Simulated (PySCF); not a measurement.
Lewis adducts of B(F)3. Gas-phase values, no solvent. One relaxed conformer stands for each flexible species; it need not be the lowest. Strings in code marks are SMILES.

Computed with PBE-D3(BJ)/def2-TZVP // PBE-D3(BJ)/def2-SVP in PySCF. All candidates: neutral, multiplicity 1. Excitations are Tamm–Dancoff values on a coarser integration grid. The basis has no diffuse functions, so Rydberg states are missing or too high.

```json
{
 "T1 excitation (TDA)": "6.23 eV",
 "dipole_moment": "1.10 D",
 "HOMO–LUMO gap": "6.38 eV"
}
```

### Question
Name which member has these values.
(A) `COC`
(B) `CO`
(C) [B(F)3(CH3CN)]
(D) [B(F)3(N(CH3)3)]

### Answer
A, `COC`. The others give [B(F)3(CH3CN)]: 5.96 eV, 8.52 D, 5.97 eV; [B(F)3(N(CH3)3)]: 7.51 eV, 5.72 D, 7.59 eV; `CO`: 6.12 eV, 1.60 D, 6.34 eV
